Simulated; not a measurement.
Cost against result

The pair of HF (SMILES F, atoms 1–2) and CH₂F₂ (SMILES FCF, atoms 3–7), both closed shells, in one local arrangement (a lower one may exist), relaxed at PBE0-D4/def2-TZVP:

```xyz
7
angstrom
F 0.3004 0.4456 -2.3534
H -0.3619 0.2549 -1.7335
F 0.2426 -1.3935 1.1083
C 0.0632 -0.0874 0.8535
F -0.9897 0.0343 -0.0167
H -0.2077 0.4301 1.7757
H 0.9532 0.3161 0.3662
```

Interaction energies are counterpoise-corrected; the time is that of the whole pair.

Basis: as named in each row; cores frozen in the correlated methods. B3LYP uses VWN-RPA correlation. Extrapolation: Hartree–Fock as exp(−7.88 √X), correlation as X^−2.97.

Times are rough, for one single point on 4 threads of a shared host (Arm Neoverse V1).

The estimate by CCSD(T) at an estimated basis limit (MP2 extrapolated from triple and quadruple zeta, plus CCSD(T) − MP2 in triple zeta) is -4.16 kcal/mol.

```json
{"method": "HF", "basis": "STO-3G", "time (s)": "under 1", "interaction energy (kcal/mol)": "1.48", "method less estimate": "5.64"}
{"method": "PBE-D4", "basis": "STO-3G", "time (s)": "under 1", "interaction energy (kcal/mol)": "-1.95", "method less estimate": "2.21"}
{"method": "SPW92", "basis": "def2-SVP", "time (s)": "under 1", "interaction energy (kcal/mol)": "-6.53", "method less estimate": "-2.37"}
{"method": "B3LYP-D4", "basis": "6-31G", "time (s)": "under 1", "interaction energy (kcal/mol)": "-4.92", "method less estimate": "-0.76"}
{"method": "PBE-D4", "basis": "def2-SVP", "time (s)": "under 1", "interaction energy (kcal/mol)": "-4.19", "method less estimate": "-0.03"}
{"method": "PBE0-D4", "basis": "def2-SVP", "time (s)": "under 1", "interaction energy (kcal/mol)": "-4.27", "method less estimate": "-0.11"}
{"method": "revPBE-D4", "basis": "def2-TZVPPD", "time (s)": "1", "interaction energy (kcal/mol)": "-3.15", "method less estimate": "1.00"}
{"method": "PBE-D4", "basis": "def2-TZVPPD", "time (s)": "1", "interaction energy (kcal/mol)": "-4.12", "method less estimate": "0.04"}
{"method": "BLYP-D4", "basis": "def2-TZVPPD", "time (s)": "1", "interaction energy (kcal/mol)": "-3.74", "method less estimate": "0.41"}
{"method": "CCSD(T)", "basis": "def2-SVP", "time (s)": "2", "interaction energy (kcal/mol)": "-2.97", "method less estimate": "1.19"}
{"method": "wB97M-V", "basis": "def2-SVP", "time (s)": "2", "interaction energy (kcal/mol)": "-4.11", "method less estimate": "0.05"}
{"method": "PBE0-D4", "basis": "def2-TZVPPD", "time (s)": "2", "interaction energy (kcal/mol)": "-4.16", "method less estimate": "0.00"}
{"method": "HSE06-D4", "basis": "def2-TZVPPD", "time (s)": "2", "interaction energy (kcal/mol)": "-4.15", "method less estimate": "0.01"}
{"method": "B3LYP-D4", "basis": "def2-TZVPPD", "time (s)": "2", "interaction energy (kcal/mol)": "-4.14", "method less estimate": "0.02"}
{"method": "r2SCAN-D4", "basis": "def2-TZVPPD", "time (s)": "2", "interaction energy (kcal/mol)": "-4.51", "method less estimate": "-0.35"}
{"method": "B2PLYP", "basis": "def2-TZVPPD", "time (s)": "3", "interaction energy (kcal/mol)": "-3.72", "method less estimate": "0.44"}
{"method": "wB97X-V", "basis": "def2-TZVPPD", "time (s)": "4", "interaction energy (kcal/mol)": "-4.16", "method less estimate": "0.00"}
{"method": "wB97M-V", "basis": "def2-TZVPPD", "time (s)": "4", "interaction energy (kcal/mol)": "-4.16", "method less estimate": "0.00"}
{"method": "B97M-V", "basis": "def2-TZVPPD", "time (s)": "6", "interaction energy (kcal/mol)": "-4.26", "method less estimate": "-0.10"}
{"method": "MP2", "basis": "def2-QZVPPD", "time (s)": "9", "interaction energy (kcal/mol)": "-3.86", "method less estimate": "0.30"}
{"method": "CCSD(T)", "basis": "def2-TZVPPD", "time (s)": "72", "interaction energy (kcal/mol)": "-3.74", "method less estimate": "0.42"}
```

No T1 diagnostic of these runs exceeds 0.012.
